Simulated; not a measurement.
**Relaxing CoIr**

The calculation used an electronic-structure code, DFT PBE, scalar-relativistic, plane waves, PAW. Cutoff 420 eV, Γ-centred k mesh, Gaussian smearing, collinear spin, first started from parallel moments.

The start puts CoIr on the rock salt structure type (Fm-3m, No. 225), with Co in place of Na, Ir in place of Cl, at a guessed volume.

```
CELL_PARAMETERS angstrom
0.00000 2.34039 2.34039
2.34039 0.00000 2.34039
2.34039 2.34039 0.00000
ATOMIC_POSITIONS crystal
Co 0.00000 0.00000 0.00000
Ir 0.50000 0.50000 0.50000
```

Cell and atoms relax at zero pressure; the relaxation can't lower the symmetry of the start. After a coarse first stage the cell is made exact in the group found at 0.06 Å.

Energies over the elements count from the elements' standard structures at the same level, with no empirical corrections.

What does it relax into?

It keeps Fm-3m (No. 225). The result has the rock salt structure. Conventional cell: a = 4.903 Å. Co is coordinated by 6 Ir at 2.45 Å; Ir is coordinated by 6 Co at 2.45 Å.

```cif
data_structure
_symmetry_space_group_name_H-M 'Fm-3m'
_symmetry_Int_Tables_number 225
_cell_length_a 4.9032
_cell_length_b 4.9032
_cell_length_c 4.9032
_cell_angle_alpha 90.000
_cell_angle_beta 90.000
_cell_angle_gamma 90.000
_cell_volume 117.88
loop_
_atom_site_label
_atom_site_type_symbol
_atom_site_symmetry_multiplicity
_atom_site_Wyckoff_symbol
_atom_site_fract_x
_atom_site_fract_y
_atom_site_fract_z
_atom_site_occupancy
Co1 Co 4 a 0.00000 0.00000 0.00000 1
Ir1 Ir 4 b 0.50000 0.00000 0.00000 1
```

What are its volume, energy, gap and moment?

The volume per atom is 14.74 Å³, the density is 14.15 g/cm³ and the energy over the elements is 0.91 eV/atom. The gap on the 20×20×20 mesh is 0 eV (a metal). The net moment per atom is 1.25 μB and the largest site moment is 1.72 μB.

The final run used a 20×20×20 mesh on its 2-atom cell and 0.10 eV smearing. The k mesh leaves about 4 meV/atom of noise in metals. Spin–orbit coupling is left out. Symmetry constrained the relaxation, so the result can be a saddle point. The steps took roughly 90 core-seconds in all.

Cost: 3 runs of about 1.5 core-minutes in all, on Intel Xeon Platinum 8259CL (Skylake/Cascade Lake) (shared hosts).